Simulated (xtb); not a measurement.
# One shape, several levels: CH3AlN− ([Al(CN)H3]-)

We compute a comparison of 3 runs (GFN2-xTB, GFN0-xTB, GFN1-xTB) of CH3AlN− ([Al(CN)H3]-). 

The calculation is run with xtb 6.7.1.

2 further runs of the same task are left out: 2 set aside as unsound or not needed.

## Step 1: The structure to begin with

CH3AlN−: 6 atoms, total charge -1, spin state singlet. SMILES: `[H][Al-]([H])([H])[C]#N`. The shape comes from GFN2-xTB, which is rough for such elements, and wasn't checked as a minimum.

Bond lengths: Al1–C2 2.026 Å, C2–N3 1.159 Å, Al1–H4 1.614 Å, Al1–H5 1.616 Å, Al1–H6 1.614 Å. Angles: Al1–C2–N3 178.7°, C2–Al1–H4 107.8°, C2–Al1–H5 108.1°, C2–Al1–H6 107.8°, H4–Al1–H5 111.0°, H4–Al1–H6 111.0°, H5–Al1–H6 111.0°.

## Step 2: A single-point energy at GFN2-xTB (run 1)

File .CHRG:

```
-1
```

File .UHF:

```
0
```

File geo.gen:

```
6 C
 Al C N H
   1  1     -0.00694000      0.00791000     -0.62042000
   2  2      0.00357000     -0.00841000      1.40544000
   3  3      0.02937000     -0.03369000      2.56376000
   4  4      1.52725000      0.02260000     -1.12107000
   5  4     -0.78689000      1.33666000     -1.10719000
   6  4     -0.76637000     -1.32508000     -1.12053000
```

Run with:

```console
$ xtb geo.gen --iterations 50 --acc 0.001 --molden -v --gfn 2 > run.log 2> xtb.err
```

The log of the run:

```text
* xtb version 6.7.1
[...]
          :  # basis functions                  21          :
[...]
          :  # electrons                        16          :
[...]
          :  Hamiltonian                  GFN2-xTB          :
[...]
          :  net charge                         -1          :
          :  unpaired electrons                  0          :
[...]
   *** convergence criteria satisfied after 17 iterations ***
[...]
         ::                     SUMMARY                     ::
         :::::::::::::::::::::::::::::::::::::::::::::::::::::
         :: total energy              -7.864135092709 Eh    ::
         :: gradient norm              0.000814277729 Eh/a0 ::
         :: HOMO-LUMO gap              4.199885643632 eV    ::
         ::.................................................::
         :: HOMO orbital eigv.        -5.607576480834 eV    ::
         :: LUMO orbital eigv.        -1.407690837202 eV    ::
         ::.................................................::
         :: SCC energy                -7.976077965838 Eh    ::
         :: -> isotropic ES            0.135896632814 Eh    ::
         :: -> anisotropic ES          0.008545085483 Eh    ::
         :: -> anisotropic XC          0.014794250934 Eh    ::
         :: -> dispersion             -0.004662596631 Eh    ::
         :: repulsion energy           0.111942873129 Eh    ::
         :: add. restraining           0.000000000000 Eh    ::
         :: total charge              -1.000000000000 e     ::
[...]
         8        2.0000           -0.2060746              -5.6076 (HOMO)
         9                         -0.0517317              -1.4077 (LUMO)
[...]
     #   Z          covCN         q      C6AA      α(0)
     1  13 Al       3.414     0.283    95.294    19.892
     2   6 C        1.742    -0.032    32.172     9.175
     3   7 N        0.911    -0.341    28.777     7.758
     4   1 H        0.861    -0.303    23.200     7.545
     5   1 H        0.860    -0.304    23.356     7.571
     6   1 H        0.861    -0.303    23.217     7.548
[...]
     #   Z sym  total        # sym  WBO       # sym  WBO       # sym  WBO
 ---------------------------------------------------------------------------
     1  13 Al   3.409 --     4 H    0.842     6 H    0.842     5 H    0.842
                             2 C    0.767     3 N    0.116
     2   6 C    3.686 --     3 N    2.866     1 Al   0.767
     3   7 N    2.988 --     2 C    2.866     1 Al   0.116
     4   1 H    0.908 --     1 Al   0.842
     5   1 H    0.908 --     1 Al   0.842
     6   1 H    0.908 --     1 Al   0.842
 ---------------------------------------------------------------------------
[...]
molecular dipole:
                 x           y           z       tot (Debye)
 q only:       -0.007       0.005      -0.152
   full:       -0.010       0.009      -0.403       1.024
molecular quadrupole (traceless):
[...]
          | TOTAL ENERGY               -7.864135092709 Eh   |
          | GRADIENT NORM               0.000814277729 Eh/α |
          | HOMO-LUMO GAP               4.199885643632 eV   |
           -------------------------------------------------
[...]
```

Standard error:

```text
normal termination of xtb
```

It took 0.03 s on 1 thread of Intel Xeon Platinum 8375C at 2.90GHz (Ice Lake), shared host.

## Step 3: Energy and gradient at GFN0-xTB (run 2)

File mol.coord:

```
$coord
     -0.013114699305      0.014947733646     -1.172423882240  al
      0.006746322265     -0.015892596708      2.655896684594  c
      0.055501256280     -0.063664873139      4.844804249271  n
      2.886084223835      0.042707810417     -2.118515266534  h
     -1.487006590207      2.525921321742     -2.092285867924  h
     -1.448229410129     -2.504038293219     -2.117494814427  h
$end
```

Run with:

```console
$ xtb mol.coord --chrg -1 --grad --gfn0 --parallel 1 | tee mol.out
```

The log of the run, cut to the lines that bear on the results:

```text
* xtb version 6.7.1
[...]
          :  # basis functions                  24          :
[...]
          :  # electrons                        16          :
[...]
 Zeroth order Hamiltonian       ...        0 min,  0.000 sec ( 12.882%)
[...]
         ::                     SUMMARY                     ::
         :::::::::::::::::::::::::::::::::::::::::::::::::::::
         :: total energy              -9.662787329640 Eh    ::
         :: gradient norm              0.029165754708 Eh/a0 ::
         :: HOMO-LUMO gap              4.934245020596 eV    ::
         ::.................................................::
         :: H0 energy                 -8.518337091219 Eh    ::
         :: repulsion energy           0.102062101062 Eh    ::
         :: electrostat energy        -1.234150446666 Eh    ::
         :: -> Gsolv                   0.000000000000 Eh    ::
         ::    -> Gsasa                0.000000000000 Eh    ::
         ::    -> Gshift               0.000000000000 Eh    ::
         :: dispersion energy         -0.001295236172 Eh    ::
         :: short-range corr.         -0.011066656645 Eh    ::
         :: add. restraining           0.000000000000 Eh    ::
         :: total charge              -1.000000000000 e     ::
         :::::::::::::::::::::::::::::::::::::::::::::::::::::
[...]
         8        2.0000           -0.4574182             -12.4470 (HOMO)
         9                         -0.2760881              -7.5127 (LUMO)
[...]
     #   Z sym  total        # sym  WBO       # sym  WBO       # sym  WBO
 ---------------------------------------------------------------------------
     1  13 al   3.502 --     6 h    0.887     4 h    0.887     5 h    0.886
                             2 c    0.766
     2   6 c    3.581 --     3 n    2.809     1 al   0.766
     3   7 n    2.907 --     2 c    2.809
     4   1 h    0.888 --     1 al   0.887
     5   1 h    0.888 --     1 al   0.886
     6   1 h    0.888 --     1 al   0.887
 ---------------------------------------------------------------------------
[...]
          | TOTAL ENERGY               -9.662787329640 Eh   |
          | GRADIENT NORM               0.029165754708 Eh/α |
          | HOMO-LUMO GAP               4.934245020596 eV   |
           -------------------------------------------------
[...]
```

Standard error:

```text
normal termination of xtb
```

Run time: 0.03 s. Hardware: 1 thread of Intel Xeon Platinum 8375C at 2.90GHz (Ice Lake), shared host.

## Step 4: Energy and forces at GFN1-xTB (run 3)

.CHRG is that of step 2.

.UHF is that of step 2.

File struc.xyz:

```xyz
6
[Al(CN)H3]-
Al    -0.00694     0.00791    -0.62042
C      0.00357    -0.00841     1.40544
N      0.02937    -0.03369     2.56376
H      1.52725     0.02260    -1.12107
H     -0.78689     1.33666    -1.10719
H     -0.76637    -1.32508    -1.12053
```

Run with:

```console
$ xtb --grad --gfn1 --json -- struc.xyz > xtb.out
```

The log of the run:

```text
* xtb version 6.7.1
[...]
[WARNING] Please study the warnings concerning your input carefully
-1- prog_main_parseArguments: The use of '--gfn1' is discouraged, please use '--gfn 1' next time
########################################################################
[...]
          :  # basis functions                  24          :
[...]
          :  # electrons                        16          :
[...]
          :  Hamiltonian                  GFN1-xTB          :
[...]
          :  net charge                         -1          :
          :  unpaired electrons                  0          :
[...]
   *** convergence criteria satisfied after 9 iterations ***
[...]
         ::                     SUMMARY                     ::
         :::::::::::::::::::::::::::::::::::::::::::::::::::::
         :: total energy              -8.422060288449 Eh    ::
         :: gradient norm              0.019961714220 Eh/a0 ::
         :: HOMO-LUMO gap              5.663317611133 eV    ::
         ::.................................................::
         :: SCC energy                -8.524111544505 Eh    ::
         :: -> electrostatic           0.122561990494 Eh    ::
         :: repulsion energy           0.103346167398 Eh    ::
         :: dispersion energy         -0.001294911342 Eh    ::
         :: halogen bond corr.         0.000000000000 Eh    ::
         :: add. restraining           0.000000000000 Eh    ::
         :: total charge              -1.000000000000 e     ::
         :::::::::::::::::::::::::::::::::::::::::::::::::::::
[...]
         8        2.0000           -0.2401332              -6.5344 (HOMO)
         9                         -0.0320101              -0.8710 (LUMO)
[...]
     #   Z sym  total        # sym  WBO       # sym  WBO       # sym  WBO
 ---------------------------------------------------------------------------
     1  13 Al   3.532 --     5 H    0.860     6 H    0.860     4 H    0.859
                             2 C    0.801     3 N    0.152
     2   6 C    3.697 --     3 N    2.821     1 Al   0.801
     3   7 N    3.005 --     2 C    2.821     1 Al   0.152
     4   1 H    0.955 --     1 Al   0.859
     5   1 H    0.954 --     1 Al   0.860
     6   1 H    0.955 --     1 Al   0.860
 ---------------------------------------------------------------------------
[...]
          | TOTAL ENERGY               -8.422060288449 Eh   |
          | GRADIENT NORM               0.019961714220 Eh/α |
          | HOMO-LUMO GAP               5.663317611133 eV   |
           -------------------------------------------------
[...]
```

Standard error:

```text
normal termination of xtb
```

It took 0.03 s on 1 thread of Intel Xeon Platinum 8375C at 2.90GHz (Ice Lake), shared host.

## Step 5: Overview of the runs

```tsv
run	level	task	iteration cap	energy (Eh)	HOMO energy (eV)	LUMO energy (eV)	HOMO–LUMO gap (eV)	wall time
1	GFN2-xTB	energy	50	-7.864135	-5.61	-1.41	4.20	0.03 s
2	GFN0-xTB	gradient	–	-9.662787	-12.45	-7.51	4.93	0.03 s
3	GFN1-xTB	gradient	–	-8.422060	-6.53	-0.87	5.66	0.03 s
```

## Step 6: Outcome

| quantity | value |
| --- | --- |
| run 3: total energy | -8.42206 Eh |
| run 3: HOMO energy | -6.53 eV |
| run 3: LUMO energy | -0.87 eV |
| run 3: HOMO–LUMO gap | 5.66 eV |
| run 3: dispersion energy | -3.40 kJ/mol |
| run 3: largest force on an atom | 0.797 eV/Å |

The HOMO–LUMO gap runs from 4.20 eV (GFN2-xTB) to 5.66 eV (GFN1-xTB). Force-field and semi-empirical energies have zeros of their own, so their totals don't compare. All runs together took 0.09 s, the longest 0.03 s.
